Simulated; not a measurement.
1T (CdI2-type) ZrS2

These are rVV10 (plane waves, PAW) values and carry that method's errors.

Cell: relaxed at this level.

For 1T (CdI2-type) ZrS2, the interlayer binding energy comes out as 22.9 meV/Å² and the layer repeat distance is 5.832 Å. The gap between the layers is 2.914 Å.

The computed numbers hold no vibrational or temperature effects.
